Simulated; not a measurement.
## Nudged elastic band run: H$_{6}$N$_{2}$Si

Input file:

```yaml
crystal:
  periodic: [false, false, false]
  atoms:
    - { symbol: Si, position_ang: [0.357766, -0.091893, 0.056914] }
    - { symbol: "N", position_ang: [0.671178, -0.161502, 1.755875] }
    - { symbol: H, position_ang: [-0.079153, -0.08294, 2.435473] }
    - { symbol: H, position_ang: [1.550043, 0.183667, 2.127558] }
    - { symbol: H, position_ang: [1.728487, -0.136768, -0.54839] }
    - { symbol: H, position_ang: [-0.322576, 1.13252, -0.477147] }
    - { symbol: "N", position_ang: [-0.741202, -1.364709, -0.345457] }
    - { symbol: H, position_ang: [-0.513813, -2.336843, -0.160359] }
    - { symbol: H, position_ang: [-1.360731, -1.271032, -1.143668] }
basis:
  gaussian: { orbitals: def2-SVP }
hamiltonian:
  xc: b3lyp
neb:
  order_check: false
  images: 9
  f_tol: 0.03
  max_iterations: 60
  final_atoms:
    - { symbol: Si, position_ang: [0.08576002, 0.20692202, -0.65138527] }
    - { symbol: "N", position_ang: [1.18428332, -0.08868156, 1.22102779] }
    - { symbol: H, position_ang: [0.65199823, -0.7821623, 1.7526616] }
    - { symbol: H, position_ang: [1.28055665, 0.75712547, 1.78822563] }
    - { symbol: H, position_ang: [2.11884448, -0.46902494, 1.05985011] }
    - { symbol: H, position_ang: [-0.86925325, 1.04698618, 0.2175474] }
    - { symbol: "N", position_ang: [-0.80914098, -1.3109877, -0.50001943] }
    - { symbol: H, position_ang: [-1.69454249, -1.43217621, -0.01581856] }
    - { symbol: H, position_ang: [-0.65850697, -2.05750096, -1.17129027] }
  initial_path:
    images:
      - { positions_ang: [[0.357766, -0.091893, 0.056914], [0.671178, -0.161502, 1.755875], [-0.079153, -0.08294, 2.435473], [1.550043, 0.183667, 2.127558], [1.728487, -0.136768, -0.54839], [-0.322576, 1.13252, -0.477147], [-0.741202, -1.364709, -0.345457], [-0.513813, -2.336843, -0.160359], [-1.360731, -1.271032, -1.143668]] }
      - { positions_ang: [[0.28657957, -0.07334516, 0.04559318], [0.76291439, -0.12955395, 1.73989401], [-0.01331589, -0.12150104, 2.38835208], [1.64066952, 0.20082986, 2.14445602], [1.7096107, -0.10890645, -0.37818234], [-0.39499483, 1.14450942, -0.47912511], [-0.76283683, -1.38856021, -0.39933991], [-0.68856796, -2.29003702, -0.11693976], [-1.25005965, -1.36293545, -1.24390917]] }
      - { positions_ang: [[0.21539314, -0.05479733, 0.03427236], [0.85465078, -0.0976059, 1.72391301], [0.05252122, -0.16006208, 2.34123117], [1.73129603, 0.21799272, 2.16135404], [1.69073439, -0.08104491, -0.20797467], [-0.46741367, 1.15649883, -0.48110323], [-0.78447167, -1.41241142, -0.45322281], [-0.86332293, -2.24323104, -0.07352053], [-1.13938831, -1.45483889, -1.34415035]] }
      - { positions_ang: [[0.14420671, -0.03624949, 0.02295154], [0.94638717, -0.06565785, 1.70793202], [0.11835834, -0.19862312, 2.29411025], [1.82192255, 0.23515559, 2.17825206], [1.67185809, -0.05318336, -0.03776701], [-0.5398325, 1.16848825, -0.48308134], [-0.8061065, -1.43626262, -0.50710572], [-1.03807789, -2.19642505, -0.03010129], [-1.02871696, -1.54674234, -1.44439152]] }
      - { positions_ang: [[0.07302028, -0.01770165, 0.01163072], [1.03812356, -0.0337098, 1.69195103], [0.18419545, -0.23718416, 2.24698934], [1.91254907, 0.25231845, 2.19515008], [1.65298179, -0.02532182, 0.13244065], [-0.61225133, 1.18047767, -0.48505946], [-0.82774134, -1.46011383, -0.56098862], [-1.21283286, -2.14961907, 0.01331794], [-0.91804561, -1.63864578, -1.54463269]] }
      - { positions_ang: [[0.00183385, 0.00084618, 0.0003099], [1.12985995, -0.00176175, 1.67597004], [0.25003256, -0.2757452, 2.19986842], [2.00317559, 0.26948131, 2.21204811], [1.63410549, 0.00253973, 0.30264832], [-0.68467017, 1.19246708, -0.48703757], [-0.84937617, -1.48396504, -0.61487153], [-1.38758782, -2.10281309, 0.05673718], [-0.80737426, -1.73054923, -1.64487387]] }
      - { positions_ang: [[0.01861908, 0.04206135, -0.13002913], [1.14074463, -0.01914571, 1.58498159], [0.33042569, -0.37702862, 2.11042706], [1.8586518, 0.36701014, 2.12728361], [1.73105329, -0.09177321, 0.45408868], [-0.72158678, 1.1633709, -0.34612058], [-0.84132914, -1.44936957, -0.59190111], [-1.44897876, -1.96868571, 0.04222603], [-0.77760081, -1.79593957, -1.55015715]] }
      - { positions_ang: [[0.03540432, 0.08327652, -0.26036817], [1.1516293, -0.03652967, 1.49399314], [0.41081883, -0.47831204, 2.02098569], [1.71412801, 0.46453897, 2.04251912], [1.82800108, -0.18608614, 0.60552903], [-0.7585034, 1.13427472, -0.20520358], [-0.8332821, -1.4147741, -0.56893069], [-1.51036969, -1.83455834, 0.02771488], [-0.74782735, -1.86132992, -1.45544043]] }
      - { positions_ang: [[0.05218955, 0.12449169, -0.3907072], [1.16251397, -0.05391363, 1.40300469], [0.49121196, -0.57959546, 1.93154433], [1.56960422, 0.56206781, 1.95775462], [1.92494888, -0.28039907, 0.75696939], [-0.79542002, 1.10517854, -0.06428659], [-0.82523506, -1.38017864, -0.54596027], [-1.57176062, -1.70043096, 0.01320373], [-0.71805389, -1.92672027, -1.36072371]] }
      - { positions_ang: [[0.06897479, 0.16570685, -0.52104623], [1.17339865, -0.07129759, 1.31201624], [0.57160509, -0.68087888, 1.84210297], [1.42508043, 0.65959664, 1.87299013], [2.02189668, -0.37471201, 0.90840975], [-0.83233663, 1.07608236, 0.0766304], [-0.81718802, -1.34558317, -0.52298985], [-1.63315156, -1.56630359, -0.00130741], [-0.68828043, -1.99211061, -1.26600699]] }
      - { positions_ang: [[0.08576002, 0.20692202, -0.65138527], [1.18428332, -0.08868156, 1.22102779], [0.65199823, -0.7821623, 1.7526616], [1.28055665, 0.75712547, 1.78822563], [2.11884448, -0.46902494, 1.05985011], [-0.86925325, 1.04698618, 0.2175474], [-0.80914098, -1.3109877, -0.50001943], [-1.69454249, -1.43217621, -0.01581856], [-0.65850697, -2.05750096, -1.17129027]] }
```

Launched with:

```bash
$ dft run input.yaml --threads 1 --pin off --max-ram 2048MiB --backend cpu --events-out ev --progress --plain --runs-dir out
```

Output, in part (warnings, iteration lines, the closing report on the highest movable image, with atoms numbered from 0):

```
NEB end point (image 0): max|allowed force component| = 1.021e-2 eV/Å (the criterion of neb.relax_end_points is 1.000e-2)
NEB end point (image 10): max|allowed force component| = 1.193e-2 eV/Å (the criterion of neb.relax_end_points is 1.000e-2)
NEB iter   1: max|band force component| = 5.681e0 eV/Å  barrier→ = 5.7484 eV  barrier← = 4.3089 eV  Δτ_max = 0.2000 Å  (270 SCF iters)
NEB iter   2: max|band force component| = 2.843e0 eV/Å  barrier→ = 4.0202 eV  barrier← = 2.5807 eV  Δτ_max = 0.2000 Å  (242 SCF iters)
NEB iter   3: max|band force component| = 2.769e0 eV/Å  barrier→ = 3.5016 eV  barrier← = 2.0621 eV  Δτ_max = 0.2000 Å  (236 SCF iters)
NEB iter   4: max|band force component| = 2.254e0 eV/Å  barrier→ = 3.0035 eV  barrier← = 1.5640 eV  Δτ_max = 0.2000 Å  (228 SCF iters)
NEB iter   5: max|band force component| = 2.057e0 eV/Å  barrier→ = 3.3895 eV  barrier← = 1.9500 eV  Δτ_max = 0.1969 Å  (234 SCF iters)
NEB iter   6: max|band force component| = 2.446e0 eV/Å  barrier→ = 3.2301 eV  barrier← = 1.7907 eV  Δτ_max = 0.0996 Å  (231 SCF iters)
NEB iter   7: max|band force component| = 8.278e-1 eV/Å  barrier→ = 2.8826 eV  barrier← = 1.4431 eV  Δτ_max = 0.1968 Å  (220 SCF iters)
NEB iter   8: max|band force component| = 7.157e-1 eV/Å  barrier→ = 2.6939 eV  barrier← = 1.2544 eV  Δτ_max = 0.1988 Å  (225 SCF iters)
NEB iter   9: max|band force component| = 5.554e-1 eV/Å  barrier→ = 2.7851 eV  barrier← = 1.3457 eV  Δτ_max = 0.1980 Å  (231 SCF iters)
NEB iter  10: max|band force component| = 5.483e-1 eV/Å  barrier→ = 2.7839 eV  barrier← = 1.3444 eV  Δτ_max = 0.2000 Å  (228 SCF iters)
NEB iter  11: max|band force component| = 1.547e0 eV/Å  barrier→ = 2.5789 eV  barrier← = 1.1394 eV  Δτ_max = 0.0996 Å  (227 SCF iters)
NEB iter  12: max|band force component| = 8.383e-1 eV/Å  barrier→ = 2.5418 eV  barrier← = 1.1023 eV  Δτ_max = 0.1001 Å  (220 SCF iters)
NEB iter  13: max|band force component| = 1.291e0 eV/Å  barrier→ = 2.4610 eV  barrier← = 1.0216 eV  CI = image 8  Δτ_max = 0.1996 Å  (223 SCF iters)
NEB iter  14: max|band force component| = 1.548e0 eV/Å  barrier→ = 2.5670 eV  barrier← = 1.1275 eV  CI = image 8  Δτ_max = 0.1990 Å  (235 SCF iters)
NEB iter  15: max|band force component| = 1.736e0 eV/Å  barrier→ = 2.6545 eV  barrier← = 1.2150 eV  CI = image 8  Δτ_max = 0.1998 Å  (230 SCF iters)
NEB iter  16: max|band force component| = 1.951e0 eV/Å  barrier→ = 2.8756 eV  barrier← = 1.4361 eV  CI = image 8  Δτ_max = 0.1963 Å  (232 SCF iters)
NEB iter  17: max|band force component| = 1.089e0 eV/Å  barrier→ = 3.1677 eV  barrier← = 1.7282 eV  CI = image 8  Δτ_max = 0.1896 Å  (217 SCF iters)
NEB iter  18: max|band force component| = 8.613e-1 eV/Å  barrier→ = 3.1694 eV  barrier← = 1.7299 eV  CI = image 8  Δτ_max = 0.1966 Å  (211 SCF iters)
NEB iter  19: max|band force component| = 1.007e0 eV/Å  barrier→ = 3.2082 eV  barrier← = 1.7687 eV  CI = image 8  Δτ_max = 0.1015 Å  (221 SCF iters)
NEB iter  20: max|band force component| = 3.821e-1 eV/Å  barrier→ = 3.1066 eV  barrier← = 1.6671 eV  CI = image 8  Δτ_max = 0.0687 Å  (221 SCF iters)
NEB iter  21: max|band force component| = 1.610e-1 eV/Å  barrier→ = 3.0952 eV  barrier← = 1.6557 eV  CI = image 8  Δτ_max = 0.0413 Å  (209 SCF iters)
NEB iter  22: max|band force component| = 1.296e-1 eV/Å  barrier→ = 3.0885 eV  barrier← = 1.6490 eV  CI = image 8  Δτ_max = 0.1818 Å  (208 SCF iters)
NEB iter  23: max|band force component| = 1.277e-1 eV/Å  barrier→ = 3.0689 eV  barrier← = 1.6294 eV  CI = image 8  Δτ_max = 0.1996 Å  (223 SCF iters)
NEB iter  24: max|band force component| = 3.781e-1 eV/Å  barrier→ = 3.0455 eV  barrier← = 1.6060 eV  CI = image 8  Δτ_max = 0.0998 Å  (224 SCF iters)
NEB iter  25: max|band force component| = 2.858e-1 eV/Å  barrier→ = 3.0404 eV  barrier← = 1.6009 eV  CI = image 8  Δτ_max = 0.0998 Å  (210 SCF iters)
NEB iter  26: max|band force component| = 2.515e-1 eV/Å  barrier→ = 3.0330 eV  barrier← = 1.5935 eV  CI = image 8  Δτ_max = 0.1000 Å  (213 SCF iters)
NEB iter  27: max|band force component| = 1.208e-1 eV/Å  barrier→ = 3.0289 eV  barrier← = 1.5894 eV  CI = image 8  Δτ_max = 0.1965 Å  (215 SCF iters)
NEB iter  28: max|band force component| = 2.684e-1 eV/Å  barrier→ = 3.0280 eV  barrier← = 1.5885 eV  CI = image 8  Δτ_max = 0.0897 Å  (220 SCF iters)
NEB iter  29: max|band force component| = 1.456e-1 eV/Å  barrier→ = 3.0277 eV  barrier← = 1.5882 eV  CI = image 8  Δτ_max = 0.0994 Å  (207 SCF iters)
NEB iter  30: max|band force component| = 1.186e-1 eV/Å  barrier→ = 3.0276 eV  barrier← = 1.5881 eV  CI = image 8  Δτ_max = 0.0990 Å  (207 SCF iters)
NEB iter  31: max|band force component| = 1.390e-1 eV/Å  barrier→ = 3.0276 eV  barrier← = 1.5881 eV  CI = image 8  Δτ_max = 0.0490 Å  (210 SCF iters)
NEB iter  32: max|band force component| = 8.827e-2 eV/Å  barrier→ = 3.0276 eV  barrier← = 1.5881 eV  CI = image 8  Δτ_max = 0.0492 Å  (195 SCF iters)
NEB iter  33: max|band force component| = 4.977e-2 eV/Å  barrier→ = 3.0276 eV  barrier← = 1.5881 eV  CI = image 8  Δτ_max = 0.0997 Å  (195 SCF iters)
NEB iter  34: max|band force component| = 1.064e-1 eV/Å  barrier→ = 3.0276 eV  barrier← = 1.5881 eV  CI = image 8  Δτ_max = 0.0501 Å  (201 SCF iters)
NEB iter  35: max|band force component| = 8.935e-2 eV/Å  barrier→ = 3.0276 eV  barrier← = 1.5881 eV  CI = image 8  Δτ_max = 0.0501 Å  (198 SCF iters)
NEB iter  36: max|band force component| = 8.846e-2 eV/Å  barrier→ = 3.0276 eV  barrier← = 1.5881 eV  CI = image 8  Δτ_max = 0.0500 Å  (196 SCF iters)
NEB iter  37: max|band force component| = 5.065e-2 eV/Å  barrier→ = 3.0276 eV  barrier← = 1.5881 eV  CI = image 8  Δτ_max = 0.0499 Å  (189 SCF iters)
NEB iter  38: max|band force component| = 3.523e-2 eV/Å  barrier→ = 3.0276 eV  barrier← = 1.5881 eV  CI = image 8  Δτ_max = 0.0500 Å  (192 SCF iters)
NEB iter  39: max|band force component| = 2.393e-2 eV/Å  barrier→ = 3.0276 eV  barrier← = 1.5881 eV  CI = image 8  Δτ_max = 0.0000 Å  (396 SCF iters)
Total energy: -10949.50366908 eV, -402.3868379984 hartree
Atom 0 at     0.283591    -0.136700    -0.302725 Å, force     0.000003     0.000015     0.000003 eV/Å
Atom 1 at     1.034413    -0.045279     1.481336 Å, force    -0.000019    -0.000046     0.000009 eV/Å
Atom 2 at     1.465335    -0.902211     1.830318 Å, force     0.000001     0.000011     0.000008 eV/Å
Atom 3 at     0.764972     0.565049     2.262887 Å, force     0.000008     0.000009    -0.000018 eV/Å
Atom 4 at     1.768472     0.127562     0.322973 Å, force     0.000007     0.000026    -0.000002 eV/Å
Atom 5 at    -0.486973     1.148000    -0.211708 Å, force     0.000008     0.000001     0.000006 eV/Å
Atom 6 at    -0.927329    -1.351040    -0.541726 Å, force    -0.000007    -0.000025    -0.000037 eV/Å
Atom 7 at    -1.909301    -1.239967    -0.305734 Å, force    -0.000003     0.000018     0.000020 eV/Å
Atom 8 at    -0.703181    -2.294914    -0.834822 Å, force     0.000003    -0.000009     0.000010 eV/Å
Dipole moment:    -0.106619    -0.258718     0.438778 e Å
```

It converged. The profile has 3 maxima (images 1, 5, 8) with wells between them (images 2, 6): this band takes more than one step, which may be the mechanism or a detour left from its start path. Neighbouring images differ by up to 3.0 eV, so the band resolves the path poorly. A vibrational analysis at the climbing image gives one clearly imaginary mode, 1494i cm⁻¹: a first-order saddle point. The orbitals stay closed-shell, which can raise the energy where a bond breaks towards radicals; this wasn't checked here.

Final band (atoms are numbered from 1 in the order of the input):

| image | path coordinate (Å) | energy (eV) | Si1–H5 (Å) | N2–H5 (Å) |
| --- | --- | --- | --- | --- |
| 0 | 0.00 | 0.00 | 1.50 | 2.54 |
| 1 | 1.33 | 0.11 | 1.50 | 2.61 |
| 2 | 2.66 | 0.00 | 1.50 | 2.77 |
| 3 | 3.99 | 0.02 | 1.49 | 2.57 |
| 4 | 5.32 | 0.02 | 1.50 | 2.52 |
| 5 | 6.65 | 0.08 | 1.49 | 2.59 |
| 6 | 7.99 | 0.01 | 1.50 | 2.77 |
| 7 | 9.34 | 0.05 | 1.48 | 2.50 |
| 8 | 10.68 | 3.03 | 1.63 | 1.38 |
| 9 | 11.93 | 1.46 | 2.72 | 1.02 |
| 10 | 13.18 | 1.44 | 2.74 | 1.02 |

The run took 9.4 min on 1 thread of AMD EPYC 7R43 64-Core Processor (Zen 3) (shared host), peak memory 0.15 GiB.
